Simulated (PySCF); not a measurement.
Molecule: trans-1-Chloro-2-Fluoroethylene (SMILES F/C=C/Cl).

Geometry:
```
atom   x (Å)   y (Å)   z (Å)
  F1  -1.659   0.498   0.559
  C2  -0.621  -0.244   0.200
  C3   0.530   0.312  -0.168
 Cl4   1.883  -0.639  -0.637
  H5  -0.806  -1.322   0.237
  H6   0.672   1.395  -0.190
```

Spin–spin couplings on one PBE0-D3(BJ)/def2-SVP geometry, PySCF 2.14, gas phase, non-relativistic, equivalent pairs averaged; isotopes ¹⁹F, ¹³C, ¹H; functional B3LYP.

Task: How do the couplings (Hz) change with the basis set? Times are CPU seconds on shared hosts with different chips, so compare them loosely. Far from the basis limit: pcJ-0, 6-31G*, def2-TZVP, cc-pVTZ.

Result: 
```tsv
basis set	functions	¹J(F1,C2)	¹J(C2,H5)	¹J(C3,H6)	¹J(C2,C3)	²J(F1,H5)	²J(F1,C3)	²J(C3,H5)	core-s
pcJ-0	62	-441.9	188.4	178.6	76.8	51.5	9.8	4.8	2.5
6-31G*	64	-246.1	201.8	198.3	114.8	70.0	45.0	5.8	2.2
pcJ-1	132	-349.2	210.5	202.8	112.6	85.7	36.0	9.6	6.9
def2-TZVP	142	-376.4	202.1	192.5	112.0	82.6	31.5	9.1	7.3
cc-pVTZ	152	-341.3	190.0	182.7	128.4	71.9	24.4	8.9	6.4
aug-cc-pVTZ-J	246	-354.7	215.4	204.8	109.2	90.6	35.5	10.1	17
pcJ-2	255	-350.2	212.5	202.8	107.6	89.6	36.4	9.9	18
```

The Fermi-contact term samples the wavefunction at the nucleus, which is why sets with added tight s functions (names with J) are made for couplings.

Hardware for the timed runs behind this: one thread of Arm Neoverse V2 (where recorded). Some machines were shared with other jobs.
